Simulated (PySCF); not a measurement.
Isomers of C4H5F. Level of theory: TDDFT wB97X-D/def2-SVPD, vertical, gas phase, core orbitals frozen in the response (PySCF). Geometries: PBE0-D3(BJ)/def2-SVP; one conformer of each isolated species. Triplets are in the Tamm–Dancoff approximation.

A. `C=C(F)C=C`
B. `C=C1C[C@@H]1F`
C. `C1CC(=C1)F`
D. `FCC1=CC1`

Lowest singlet levels (six at most, fewer where fewer were computed) with oscillator strengths:

1. 5.87 eV (f 0.668); 6.92 eV (f 0.001); 7.44 eV (f 0.027); 7.68 eV (f 0.004); 7.78 eV (f 0.064); 8.06 eV (f 0.010); T1 3.28 eV
2. 6.20 eV (f 0.001); 6.71 eV (f 0.062); 7.20 eV (f 0.381); 7.92 eV (f 0.050); 8.58 eV (f 0.019); 8.77 eV (f 0.014); T1 4.26 eV
3. 6.52 eV (f 0.128); 6.92 eV (f 0.002); 7.16 eV (f 0.000); 7.63 eV (f 0.020); 7.81 eV (f 0.003); 7.97 eV (f 0.002); T1 4.28 eV
4. 7.14 eV (f 0.007); 7.28 eV (f 0.219); 7.62 eV (f 0.010); 8.03 eV (f 0.027); 8.51 eV (f 0.000); 8.77 eV (f 0.007); T1 4.52 eV

**Question.** Match each spectrum to its molecule.

**Answer.** 1 = A, 2 = B, 3 = D, 4 = C.
- A: S1 at 5.87 eV, HOMO→LUMO (98%); Löwdin shares by element: HOMO carbon 86%; LUMO carbon 82% (atoms not listed hold the other 18%); HOMO -8.80 and LUMO 0.61 eV; point group Cs.
- B: S1 at 6.20 eV, HOMO-1→LUMO (95%); Löwdin shares by element: HOMO carbon 81% or more (atoms not listed hold the other 19%); LUMO carbon 72% (atoms not listed hold the other 28%); HOMO -9.76 and LUMO 1.21 eV.
- C: S1 at 7.14 eV, HOMO→LUMO+1 (84%); Löwdin shares by element: HOMO carbon 72% or more, fluorine 11% (atoms not listed hold the other 16%); LUMO carbon 65% or more, hydrogen 9% or more, fluorine 8% (atoms not listed hold the other 18%); HOMO -8.98 and LUMO 2.41 eV; point group Cs, 1 of its 6 listed states under f = 0.0005.
- D: S1 at 6.52 eV, HOMO→LUMO (95%); Löwdin shares by element: HOMO carbon 75% or more, hydrogen 7% or more (atoms not listed hold the other 18%); LUMO carbon 76% or more, hydrogen 8% or more (atoms not listed hold the other 15%); HOMO -9.03 and LUMO 1.94 eV; point group Cs, 1 of its 6 listed states under f = 0.0005.

Cost: 4 timed runs behind this (TDDFT wB97X-D/def2-SVPD; inputs of 10 atoms) took 18 to 70 s of wall time each, on one thread of Arm Neoverse V1 (where recorded). Some hosts were shared with other jobs.
